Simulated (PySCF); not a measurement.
# CH3NO (Nitrosomethane): levels of theory compared

Wanted: a comparison of 6 runs (B3LYP/def2-TZVP, BHLYP/def2-TZVP, M06-2X/def2-TZVP, SVWN5/def2-TZVP, TPSS/def2-TZVP, SCS-MP2/def2-TZVP) of CH3NO (Nitrosomethane). The job is set up through a Python script.

The results are computed with PySCF 2.14.0.

3 further runs of the same task are left out: 3 set aside as unsound or not needed.

### Step 1. Starting point

CH3NO: 6 atoms, total charge 0, spin state singlet. As SMILES, `CN=O`. The coordinates come from a PBE0-D4/def2-TZVP relaxation.

Bond lengths: C1–N2 1.468 Å, N2–O3 1.193 Å, C1–H4 1.094 Å, C1–H5 1.094 Å, C1–H6 1.092 Å. Angles: C1–N2–O3 113.9°, N2–C1–H4 106.8°, N2–C1–H5 106.8°, N2–C1–H6 111.9°, H4–C1–H5 107.0°, H4–C1–H6 112.0°, H5–C1–H6 112.0°.

### Step 2. A single-point energy at B3LYP/def2-TZVP (run 1)

Contents of input.py:

```python
from pyscf import gto, dft

mol = gto.M(
    atom='''
C     -0.327527     0.557583    -0.486604
N     -0.176708    -1.757596     1.034493
O      1.814685    -2.058479     2.047518
H     -0.821710    -0.021600    -2.407832
H     -1.922229     1.649806     0.244549
H      1.433490     1.630323    -0.432161
''',
    unit='bohr',
    max_memory=1860,
    basis='def2-tzvp',
    spin=0,
    verbose=3,
)

mf = dft.RKS(mol, xc='b3lyp')
mf.conv_tol = 1e-10
mf.grids.level = 5
mf.kernel()
if not mf.converged:
    mf = mf.newton().run(mf.mo_coeff, mf.mo_occ)

energy = mf.e_tot
print('E = %.10f Eh' % energy)
```

Started as:

```console
OMP_NUM_THREADS=1 python input.py
```

The log of the run:

```text
converged SCF energy = -169.868673424512
E = -169.8686734245 Eh
```

Run time: 18 s. Hardware: 1 thread of Intel Xeon at 2.70GHz, shared host; peak memory 0.57 GiB.

### Step 3. A single-point energy at BHLYP/def2-TZVP (run 2)

Contents of input.py:

```python
from pyscf import gto, dft

system = gto.M(
    atom='''
C   -0.173320   0.295060  -0.257500
N   -0.093510  -0.930080   0.547430
O    0.960290  -1.089300   1.083500
H   -0.434830  -0.011430  -1.274170
H   -1.017200   0.873040   0.129410
H    0.758570   0.862730  -0.228690
''',
    max_memory=1860,
    basis='def2-tzvp',
    spin=0,
    verbose=3,
)

calc0 = dft.RKS(system, xc='bhandhlyp')
calc0.grids.level = 5
calc0.conv_tol = 1e-10
calc0.kernel()
if not calc0.converged:
    calc0 = calc0.newton().run(calc0.mo_coeff, calc0.mo_occ)

e_tot = calc0.e_tot
print('Final energy', e_tot)
```

Started as:

```console
OMP_NUM_THREADS=1 python input.py
```

The log of the run:

```text
converged SCF energy = -169.764314365721
Final energy -169.76431436572125
```

Wall time 20 s (1 thread of Intel Xeon at 2.70GHz, shared host); peak memory 0.57 GiB.

Runs 3 to 4 aren't shown in full; the table further down has their settings and results.

### Step 4. The energy at TPSS/def2-TZVP (run 5)

Contents of input.py:

```python
from pyscf import gto, dft

mol = gto.Mole()
mol.atom = '''
C   -0.173320   0.295060  -0.257500
N   -0.093510  -0.930080   0.547430
O    0.960290  -1.089300   1.083500
H   -0.434830  -0.011430  -1.274170
H   -1.017200   0.873040   0.129410
H    0.758570   0.862730  -0.228690
'''
mol.verbose = 3
mol.max_memory = 1860
mol.basis = 'def2-tzvp'
mol.charge = 0
mol.build()

mf = dft.RKS(mol)
mf.xc = 'tpss'
mf.conv_tol = 1e-10
mf.grids.level = 5
mf.kernel()
if not mf.converged:
    mf = mf.newton().run(mf.mo_coeff, mf.mo_occ)

e_tot = mf.e_tot
print('Final energy', e_tot)
```

Started as:

```console
OMP_NUM_THREADS=1 python input.py
```

The log of the run:

```text
converged SCF energy = -169.893361702927
Final energy -169.89336170292654
```

It took 40 s on 1 thread of Intel Xeon at 2.70GHz, shared host; peak memory 0.62 GiB.

### Step 5. The energy at SCS-MP2/def2-TZVP (run 6)

Contents of input.py:

```python
from pyscf import gto, scf, mp

system = gto.Mole()
system.atom = [
    ('C', (-0.173320, 0.295060, -0.257500)),
    ('N', (-0.093510, -0.930080, 0.547430)),
    ('O', (0.960290, -1.089300, 1.083500)),
    ('H', (-0.434830, -0.011430, -1.274170)),
    ('H', (-1.017200, 0.873040, 0.129410)),
    ('H', (0.758570, 0.862730, -0.228690)),
]
system.max_memory = 1860
system.basis = 'def2-tzvp'
system.charge = 0
system.verbose = 3
system.build()

mf = scf.RHF(system)
mf.conv_tol = 1e-10
mf.kernel()
if not mf.converged:
    mf = mf.newton().run(mf.mo_coeff, mf.mo_occ)

pt = mp.MP2(mf, frozen=3).run()
etot = mf.e_tot + 1.2 * pt.e_corr_os + pt.e_corr_ss / 3
print('E(%s) = %.9f' % ('SCS-MP2', etot))
```

Started as:

```console
OMP_NUM_THREADS=1 python input.py
```

The log of the run:

```text
converged SCF energy = -168.900479175777
E(RMP2) = -169.494856723293  E_corr = -0.59437754751641
E(SCS-RMP2) = -169.488027977103  E_corr = -0.587548801325854
E(SCS-MP2) = -169.488027977
```

Wall time 3.3 s (1 thread of Intel Xeon at 2.70GHz, shared host); peak memory 0.31 GiB.

### Step 6. The series

```csv
run,level,integration grid,frozen core orbitals,energy (Eh),dipole moment (D) of the reference,HOMO energy (eV),LUMO energy (eV),wall time
1,B3LYP/def2-TZVP,5,–,-169.868673,2.44,-6.43,-2.51,18 s
2,BHLYP/def2-TZVP,5,–,-169.764314,2.55,-8.33,-0.72,20 s
3,M06-2X/def2-TZVP,5,–,-169.789283,2.48,-8.31,-0.83,41 s
4,SVWN5/def2-TZVP,5,–,-168.518815,2.48,-5.11,-3.79,12 s
5,TPSS/def2-TZVP,5,–,-169.893362,2.36,-5.08,-3.34,40 s
6,SCS-MP2/def2-TZVP,–,3,-169.488028,2.67,-10.95,2.84,3.3 s
```

### Step 7. Summary of results

| quantity | value |
| --- | --- |
| run 6: total energy | -169.48803 Eh |
| run 6: dipole moment (Hartree–Fock density) | 2.67 D |
| run 6: HOMO energy (Hartree–Fock orbitals) | -10.95 eV |
| run 6: LUMO energy (Hartree–Fock orbitals) | 2.84 eV |
| run 6: HOMO–LUMO gap (Hartree–Fock orbitals) | 13.78 eV |
| run 6: correlation energy (3 core orbitals frozen) | -587.5 mEh |

What this shows: Over runs 1, 2, 3, 4, 5 the dipole moment (its size) runs from 2.36 D (TPSS/def2-TZVP) to 2.55 D (BHLYP/def2-TZVP). Over runs 1, 2, 3, 4, 5 the HOMO–LUMO gap runs from 1.32 eV (SVWN5/def2-TZVP) to 7.61 eV (BHLYP/def2-TZVP). Totals of different functionals can't be ranked against each other. All runs together took 2.2 min, the longest 41 s.
